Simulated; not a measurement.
The input, for the program:

```yaml
crystal:
  periodic: [false, false, false]
  atoms:
    - {symbol: Zr, position_ang: [0.000000, 0.000000, 0.000000]}
    - {symbol: H, position_ang: [0.000000, 0.000000, -2.947294]}
    - {symbol: H, position_ang: [0.000000, 0.000000, 2.947294]}
basis:
  gaussian: {orbitals: def2-SVP}
magnetization: {spin_polarized: false, initial_magnetization: 4}
correlation: {method: fci, electrons: outside_noble_gas}
```

```sh
$ dft run in.yaml --threads 1 --pin off --events-out ev --progress --plain --max-ram 2393MiB
```

Log:

```
715 factors; integrals over basis functions are off by at most 1.9e-7 eV
mean field evaluation 1: about -1288.7392 eV, gradient 7.7e0 eV
mean field evaluation 2: about -1288.7446 eV, gradient 7.6e0 eV
mean field evaluation 4: about -1289.8966 eV, gradient 1.9e0 eV
mean field evaluation 8: about -1290.2044 eV, gradient 1.3e0 eV
mean field evaluation 16: about -1290.3012 eV, gradient 5.0e-1 eV
mean field evaluation 32: about -1290.2484 eV, gradient 2.0e-3 eV
mean field evaluation 64: about -1290.2577 eV, gradient 2.9e-2 eV
mean field evaluation 96: about -1290.4039 eV, gradient 1.6e-6 eV
mean field evaluation 128: about -1290.1818 eV, gradient 4.8e0 eV
mean field evaluation 160: about -1290.2984 eV, gradient 4.5e-1 eV
mean field evaluation 192: about -1290.4503 eV, gradient 1.8e0 eV
mean field evaluation 224: about -1290.6170 eV, gradient 3.4e0 eV
mean field evaluation 256: about -1290.7487 eV, gradient 3.2e-1 eV
mean field evaluation 288: about -1290.3966 eV, gradient 1.4e0 eV
mean field evaluation 320: about -1290.3990 eV, gradient 3.0e-1 eV
mean field evaluation 352: about -1290.2484 eV, gradient 8.2e-4 eV
mean field -1290.75167868 eV, -47.4342492887 hartree, gradient 6.1e-6 eV, S^2 6.000000; 28 other end points of the search recorded, 0 dependent functions left out
mean field evaluation 384: about -1290.4900 eV, gradient 1.7e-4 eV
mean field evaluation 416: about -1290.9081 eV, gradient 1.5e-1 eV
mean field evaluation 448: about -1290.8891 eV, gradient 1.9e0 eV
mean field evaluation 480: about -1290.9604 eV, gradient 1.8e-3 eV
mean field evaluation 512: about -1290.8771 eV, gradient 2.4e-3 eV
mean field evaluation 544: about -1290.9604 eV, gradient 2.9e-4 eV
mean field evaluation 576: about -1290.9139 eV, gradient 1.1e0 eV
mean field evaluation 608: about -1290.8007 eV, gradient 1.3e-2 eV
determinant -1290.40388351 eV, -47.4214680516 hartree, with singles and doubles -1292.37295116 eV, -47.4938299532 hartree
determinant -1290.24836503 eV, -47.4157528529 hartree, with singles and doubles -1292.15817095 eV, -47.4859369261 hartree
determinant -1289.64747326 eV, -47.3936704880 hartree, with singles and doubles -1292.18077524 eV, -47.4867676185 hartree
determinant -1289.00129832 eV, -47.3699239968 hartree, with singles and doubles -1291.50339537 eV, -47.4618743674 hartree
determinant -1290.40388351 eV, -47.4214680516 hartree, with singles and doubles -1292.43669288 eV, -47.4961724183 hartree
determinant -1290.24836503 eV, -47.4157528529 hartree, with singles and doubles -1292.20786371 eV, -47.4877631014 hartree
determinant -1289.64747326 eV, -47.3936704880 hartree, with singles and doubles -1292.33987470 eV, -47.4926144157 hartree
4 core orbitals not correlated: weight in the atoms' cores, before any rotation towards them, 1.000 or more for the frozen orbitals, at most 0.000 for the correlated occupied ones
reference -1290.40388351 eV, -47.4214680516 hartree; 5, 1 occupied and 32, 36 virtual orbitals, 715 factors
state -1292.61813573 eV, -47.5028403200 hartree
Total energy: -1292.61813573 eV, -47.5028403200 hartree
```

Natural occupations: 1.7972 1.0231 0.9638 0.7396 0.7272 0.2504 0.2476 0.1283 0.0396 0.0253 0.0179 0.0054 0.0054 0.0042 0.0036 0.0029 0.0025 0.0019 0.0019 0.0017 0.0015 0.0015 0.0014 0.0012.

Ran on 1 thread of Arm Neoverse V1, shared host: 12 min wall, 0.69 GiB peak host memory.
